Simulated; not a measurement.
Input for the program: R-CCSD(T)/aug-cc-pV(T+d)Z on C2H2 (SMILES C#C) with ghost functions, monomers drawn apart or pushed together. Files ending in .json are basis or fitting sets from the Basis Set Exchange.

Input:
```yaml
crystal:
  periodic: [false, false, false]
  atoms:
    - {symbol: C, position_ang: [0.51859422, 0.27175526, -0.15663105]}
    - {symbol: C, position_ang: [-0.59238015, -0.14862288, -0.00710462]}
    - {symbol: H, position_ang: [1.50477007, 0.64605088, -0.28864041]}
    - {symbol: H, position_ang: [-1.57910562, -0.52088284, 0.12655946]}
basis:
  gaussian:
    orbitals: aug-cc-pV_T+d_Z.json
    ghost_atoms:
      - {symbol: S, position_ang: [0.15001860, 0.80784668, 3.50045359]}
      - {symbol: H, position_ang: [0.64021392, -0.42639918, 3.69717209]}
      - {symbol: H, position_ang: [0.05094979, 0.62115404, 2.17287405]}
magnetization: {spin_polarized: false}
correlation: {method: ccsd_t, electrons: outside_noble_gas}
scf: {lower_state_search: off}
```

Program output:

```
WARN dft: RAYON_NUM_THREADS=1 ignored (pool sized by the plan → 1); use --threads N
Functional definition: HF
these checks for a lower state are left out or cut short: stability, starts, cluster_reference, orbital_swaps, neighbouring_geometries, increment
integrals: 1.40 GiB planned
1360 factors; integrals over basis functions are off by at most 1.2e-3 eV
mean field: 0.63 GiB planned
mean field evaluation 1: about -2089.5661 eV, gradient 2.5e1 eV
mean field evaluation 2: about -2089.5672 eV, gradient 2.5e1 eV
mean field evaluation 4: about -2091.2023 eV, gradient 1.8e0 eV
mean field evaluation 8: about -2091.2137 eV, gradient 4.5e-5 eV
mean field -2091.21370917 eV, -76.8506863363 hartree, gradient 3.0e-6 eV, S^2 0.000000; 0 other end points of the search recorded, 0 dependent functions left out
2 core orbitals not correlated
reference -2091.21370917 eV, -76.8506863363 hartree; 5, 5 occupied and 232, 232 virtual orbitals, 1360 factors
second order -8.52728669 eV of doubles, -0.00000000 eV of singles
coupled cluster: 1.55 GiB planned
cycle   1  -8.51557591 eV  change    1.2e-2 eV  update   7.1e-2
cycle   2  -8.77509518 eV  change   -2.6e-1 eV  update   2.2e-2
cycle   3  -8.83403068 eV  change   -5.9e-2 eV  update   1.1e-2
cycle   4  -8.83607724 eV  change   -2.0e-3 eV  update   3.0e-3
cycle   5  -8.83800990 eV  change   -1.9e-3 eV  update   8.4e-4
cycle   6  -8.83817862 eV  change   -1.7e-4 eV  update   2.1e-4
cycle   7  -8.83822848 eV  change   -5.0e-5 eV  update   5.1e-5
cycle   8  -8.83825999 eV  change   -3.2e-5 eV  update   1.8e-5
cycle   9  -8.83826232 eV  change   -2.3e-6 eV  update   4.8e-6
perturbative correction -0.45587671 eV, -0.0167531601 hartree
Total energy: -2100.50784820 eV, -77.1922396459 hartree
Checks for a lower state left out: stability, starts, cluster_reference, orbital_swaps, neighbouring_geometries, increment
```

The calculation finished and met its thresholds.

Cost: around 6 core-minutes (rough).
